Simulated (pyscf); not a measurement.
**Four-centre exchange: H₃Si–O–ZnH (SMILES [SiH3][O][ZnH]) + HF (SMILES F) → F–ZnH (SMILES [F][ZnH]) + HO–SiH₃ (SMILES O[SiH3])**

Gas phase, singlet surface, charge 0. Bonds broken: Zn1–O2, F8–H9. Bonds formed: Zn1–F8, O2–H9. PySCF, gas phase, ωB97X-D3(BJ)/def2-SVP geometries.

Transition state (Å):

```xyz
9

Zn    -2.5916     0.4862     0.3287
O     -0.8182     0.3633    -0.4609
Si     0.5307    -0.5773    -0.7013
H     -3.8443    -0.1678     0.9111
H      0.0958    -1.9815    -0.9511
H      1.2985    -0.0780    -1.8773
H      1.4208    -0.5576     0.4971
F     -1.8509     2.3091    -0.0640
H     -1.0528     1.5539    -0.3873
```

One imaginary mode, 446i cm⁻¹; descent along it reached the two sides named, in the forms told below.

```csv
bond,change,reactant side (Å),saddle,product side
Zn1–O2,breaks,1.851,1.945,2.147
F8–H9,breaks,0.982,1.145,1.709
Zn1–F8,forms,2.203,2.006,1.827
O2–H9,forms,1.532,1.216,0.991
```

Electronic energies relative to the separated reactants (kcal/mol):

```csv
level,barrier,reaction energy,reverse barrier
ωB97X-D3(BJ)/def2-TZVP,-9.2,-2.8,-6.4
PBE/def2-TZVP,-10.2,-5.1,-5.1
r²SCAN/def2-TZVP,-11.8,-4.1,-7.7
B3LYP-D3(BJ)/def2-TZVP,-9.3,-3.9,-5.5
PBE0-D3(BJ)/def2-TZVP,-10.3,-3.3,-7.0
M06-2X/def2-TZVP,-12.7,-2.6,-10.1
ωB97M-D3(BJ)/def2-TZVP,-9.0,-3.9,-5.1
HF/def2-TZVP,-2.3,-4.0,1.7
```

With ωB97M-D3(BJ)/def2-TZVP energies and thermal terms (ideal gas, 1 atm, RRHO with modes under 100 cm⁻¹ raised to 100, one conformer, R ln 2 for chiral ones without a mode under 150 cm⁻¹), in kcal/mol:

| T (K) | ΔH‡ | ΔG‡ | ΔH | ΔG |
|---|---|---|---|---|
| 298 | -10.2 | -0.2 | -3.5 | -3.7 |
| 600 | -10.5 | 10.2 | -3.7 | -3.9 |
| 900 | -10.3 | 20.5 | -3.9 | -3.9 |
| 1200 | -9.9 | 30.7 | -3.9 | -3.9 |

On the reactant side the descent ends in an adduct with a F–Zn contact, 11.4 kcal/mol under the separated species and 2.2 kcal/mol under the saddle at ωB97X-D3(BJ)/def2-TZVP. On the product side the descent ends in an adduct with a O–Zn contact, 13.1 kcal/mol under the separated species and 6.7 kcal/mol under the saddle at ωB97X-D3(BJ)/def2-TZVP. At ωB97X-D3(BJ)/def2-TZVP, PBE, r²SCAN, B3LYP-D3(BJ), PBE0-D3(BJ), ωB97M-D3(BJ)/def2-TZVP, HF the saddle lies under the separated reactants, which points to a path from their complex (located at ωB97X-D3(BJ) alone). At M06-2X this geometry lies under the separated reactants too. All levels in the table are single points on the ωB97X-D3(BJ)/def2-SVP geometries; no other level's own saddle was sought. At ωB97X-D3(BJ)/def2-TZVP, PBE, r²SCAN, B3LYP-D3(BJ), PBE0-D3(BJ), M06-2X, ωB97M-D3(BJ) the saddle lies under the separated products, which points to a path from their complex (located at ωB97X-D3(BJ) alone). What is counted as formed (F–Zn) is already present as a longer contact in the reactant adduct; forming that adduct is a step of its own. What is counted as broken (O–Zn) persists as a longer contact in the product adduct; parting that adduct is a step of its own. This is the saddle that the search found; another between the same sides may lie lower. Elements up to Kr have no core potential and no relativistic terms here.
